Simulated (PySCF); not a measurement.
Ranking problems on computed properties.

All species are isolated and taken at one optimised geometry, non-relativistic unless stated. Electronic properties by PySCF.

The conformers computed, where there is a choice (atom-mapped SMILES and torsion angles):
- `[CH3:1][S@+:2]([AlH3-:3])[CH2:4][S:5]([CH3:6])(=[O:7])=[O:8]`: C1–S2–C4–S5 -73°, S2–C4–S5–C6 -172°
- `[H]/[N:6]=[CH:5]/[GeH2:4][N:2]([CH3:1])[CH3:3]`: C1–N2–Ge4–C5 -70°, N2–Ge4–C5–N6 97°
- `[CH3:1][B:2]([PH2:3])[PH2:4]`: H–P3–B2–C1 -145°, H–P3–B2–C1 -44°, H–P4–B2–C1 -51°, H–P4–B2–C1 -151°
- `[CH2:1]=[CH:2]/[CH:3]=[CH:4]/[C:5](=[CH2:6])[CH3:7]`: C1–C2–C3–C4 180°, C3–C4–C5–C6 180°
- `[OH:1][CH2:2][c:3]1[cH:4][cH:5][c:6]([F:7])[cH:8][cH:9]1`: O1–C2–C3–C4 30°, H–O1–C2–C3 59°
- `[O:1]=[CH:2][c:3]1[cH:4][cH:5][cH:6][o:7]1`: O1–C2–C3–C4 0°

The conformers of `[SiH3]N([SiH3])[Si@@H]1CC[SiH2]N1`, `Br[C@]12C[C@]3(Br)C[C@](Br)(C1)C[C@](Br)(C2)C3` and `C1=C[C@H]2CC[C@@H]1C2` aren't listed.

Question: Rank by smallest rotational constant, highest first (PBE0-D3(BJ)/def2-SVP).
A. `C[As](C)[SiH3]`
B. `C[S@+]([AlH3-])CS(C)(=O)=O`
C. `[C-]#[N+]C`
D. `CB(P)P`
E. `[H]/N=[CH]/[GeH2][N](C)C`

Answer: C (10.134 GHz), A (2.146 GHz), D (1.848 GHz), E (1.376 GHz), B (0.598 GHz).

Question: Rank by HOMO energy, lowest first (CAM-B3LYP/def2-SVPD at PBE0-D3(BJ)/def2-SVP geometries).
A. `OCC1=CC=C(F)C=C1`
B. `CC(C)Cl`
C. `[SiH3]N([SiH3])[Si@@H]1CC[SiH2]N1`
D. `[C-]#[N+]C`
E. `C=C/C=C/C(=C)C`
F. `C[As](C)[SiH3]`

Answer: D (-10.20 eV), B (-9.76 eV), C (-8.54 eV), A (-8.33 eV), F (-7.91 eV), E (-7.36 eV).

Question: Give the two extremes of that set in hartree.

Answer: `[C-]#[N+]C`: -0.375 Eh; `C=C/C=C/C(=C)C`: -0.270 Eh.

Question: Rank by static isotropic polarisability, lowest first (CAM-B3LYP/def2-SVPD at PBE0-D3(BJ)/def2-SVP geometries).
A. `C1[C@]2(C[C@]3(C[C@@]1(C[C@@](C2)(C3)Br)Br)Br)Br`
B. `CC(C)Cl`
C. `C(/C=C/C(C)=C)=C`
D. `[C-]#[N+]C`

Answer: D (30.1 au), B (53.4 au), C (102.5 au), A (193.8 au).

Question: By how much do the two ends of that ranking differ?

Answer: By 163.7 au, between `Br[C@]12C[C@]3(Br)C[C@](Br)(C1)C[C@](Br)(C2)C3` and `[C-]#[N+]C`.

Question: Rank by dipole moment, lowest first (CAM-B3LYP/def2-SVPD at PBE0-D3(BJ)/def2-SVP geometries).
A. `N#C/C=C\Cl` (C3H2ClN)
B. `[H]/N=[CH]/[GeH2][N](C)C` (C3H10GeN2)
C. `CC(C)Cl` (C3H7Cl)
D. `[C-]#[N+]C` (C2H3N)
E. `O=CC1=CC=CO1` (C5H4O2)
F. `N#CC` (C2H3N)
G. `C=C/C=C/C(=C)C` (C7H10)

Answer: G (0.30 D), B (2.00 D), C (2.28 D), E (3.67 D), D (3.85 D), F (4.06 D), A (4.27 D).

Question: By how much do the two ends of that ranking differ?

Answer: By 3.97 D, between `N#C/C=C\Cl` and `C=C/C=C/C(=C)C`.

Question: Rank by HOMO–LUMO gap, highest first (CAM-B3LYP/def2-SVPD at PBE0-D3(BJ)/def2-SVP geometries).
A. `[C-]#[N+]C`
B. `C[S@+]([AlH3-])CS(C)(=O)=O`
C. `O=CC1=CC=CO1`
D. `CC(C)Cl`
E. `OCC1=CC=C(F)C=C1`
F. `[H]/N=[CH]/[GeH2][N](C)C`
G. `C=C/C=C/C(=C)C`

Answer: A (11.27 eV), D (11.05 eV), B (9.69 eV), E (8.70 eV), C (7.72 eV), F (7.58 eV), G (7.03 eV).

Question: By how much do the two ends of that ranking differ?

Answer: By 4.24 eV, between `[C-]#[N+]C` and `C=C/C=C/C(=C)C`.

Question: Rank by vertical ionisation energy, highest first (ΔSCF CAM-B3LYP/def2-SVPD at PBE0-D3(BJ)/def2-SVP geometries).
A. `C[S@+]([AlH3-])CS(C)(=O)=O` (C3H11AlO2S2)
B. `C1=C[C@H]2CC[C@@H]1C2` (C7H10)
C. `CC#N` (C2H3N)
D. `C=C/C=C/C(=C)C` (C7H10)
E. `[C-]#[N+]C` (C2H3N)
F. `CC(C)Cl` (C3H7Cl)
G. `[SiH3]N([SiH3])[Si@@H]1CC[SiH2]N1` (C2H14N2Si4)
H. `B(C)(P)P` (CH7BP2)

Answer: C (12.35 eV), E (11.41 eV), F (10.91 eV), A (10.16 eV), H (9.32 eV), G (9.02 eV), B (8.91 eV), D (7.99 eV).

Wall times: PBE0-D3(BJ)/def2-SVP geometry optimisation (5 runs, 6 to 19 atoms), 4.1 s to 3.6 min each; TDDFT CAM-B3LYP/def2-SVPD (14 runs, 6 to 26 atoms), 9.2 s to 12 min each. They ran on one thread of various Arm Neoverse and Intel Xeon processors (where recorded). The times give a sense of scale, and aren't a controlled comparison. Some hosts were shared with other jobs, which can slow a run.
